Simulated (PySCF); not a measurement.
## Checking a proposed structure

A compound C₄H₈O₂ gives the data below (simulated from a calculation) and was assigned the structure `CC(C)OC=O`.

$^{13}$C{$^{1}$H} NMR (computed): δ 181.2 (C), 53.6 (CH3), 30.3 (CH2), 10.6 (CH3).

$^{1}$H NMR (500 MHz, computed): δ 3.85 (s, 3H), 2.34 (q, 2H), 1.12 (t, 3H).

- shieldings: GIAO PBE0/pcSseg-1
- structure optimised with GFN2-xTB
- program: PySCF
- rapidly exchanging positions averaged, relativity neglected, a single conformation, in vacuum

References, each an isolated molecule treated in the same way: $^{1}$H (31.72 ppm), $^{13}$C (186.93 ppm) against TMS.

(1) Compare with the shifts computed for the proposed structure, pairing carbons in order of shift.

(2) Which isomer fits?

## Answers

(1) Numbering as in the mapped SMILES `[CH3:1][CH:2]([CH3:3])[O:4][CH:5]=[O:6]` (H(Xn): hydrogen on atom n).

| atom | computed for proposal | given list | difference |
| --- | --- | --- | --- |
| C5 | 165.3 | 181.2 | -15.9 |
| C2 | 69.6 | 53.6 | +16.0 |
| C1 | 23.5 | 30.3 | -6.8 |
| C3 | 23.5 | 10.6 | +12.9 |

The rms difference is 13.4 ppm and the largest +16.0 ppm at C2 (sp3 CH bonded to O). The proposal also would give 3 carbon signals, not 4. The carbon types in order of shift don't match either: CH, CH, CH3, CH3 for the proposal against C, CH3, CH2, CH3 in the data. The proposal doesn't fit.

(2) SMILES CCC(=O)OC.

- Carbon types of the structure: 1 × C, 1 × CH2, 2 × CH3, which accounts for all hydrogens.
- δC 181.2: ester carbonyl carbon; it is a carbonyl in resonance with an O or N lone pair, the region of acids, esters and amides.
- δC 30.3: sp3 CH2 α to a carbonyl; α to the electron-withdrawing carbonyl group.
- δC 10.6: methyl carbon; aliphatic region, no heteroatom directly attached.
- δH 3.85: hydrogen on a methyl carbon bonded to O; its carbon carries O, which withdraws density.

Other isomers checked: COCC(C)=O (rms 28.6 ppm).

The shifts were computed for this structure.

Shifts are as computed. Against solution values, carbons near 30 ppm lie about +3 ppm off and those near 130 ppm about +5 ppm. Of 1211 compounds with measured shifts, 218 miss one by over three times the rms of a fit or turn the order of signals round; such compounds aren't used in these exercises. No couplings were computed; multiplicities are counted from neighbouring protons, with m where these are inequivalent, close in shift, in a saturated or five-membered ring or joined by F or P, and br s for small geminal =CH2 splittings.

Run times: 3 timed runs behind this (PBE0/pcSseg-1 NMR shielding; inputs of 14 atoms) needed 8.8 to 13 s of wall time each, on one thread of Intel Xeon Platinum 8488C (where recorded). Some hosts were shared with other jobs, which can slow a run.
